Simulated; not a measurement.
Atom: tin atom, Sn, charge 0, multiplicity 3.

Basis-set convergence of Hartree-Fock and CCSD correlation energies (hartree) with the program. Cores are frozen in the correlated levels unless marked. Open shells are spin-unrestricted. No spin-orbit coupling. The frozen core is the preceding noble-gas configuration, with the filled d and f shells of earlier blocks. In def2 rows, elements after Kr have scalar-relativistic effective core potentials.

```
basis        functions       E(HF)  E(corr, CCSD)
-----------  ---------  ----------  -------------
def2-SVPD           32  -213.33649       -0.04964
def2-TZVPPD         56  -213.33996       -0.05606
def2-QZVPPD         88  -213.34066       -0.05841
```

Extrapolating the two largest sets (X = 3 and 4) as X^-3: E(corr) = (64·(-0.05841) - 27·(-0.05606))/37 = -0.0601 Eh, an estimate of the basis-set limit. The largest set recovers 97.1 % of it, the smallest 82.6 %.
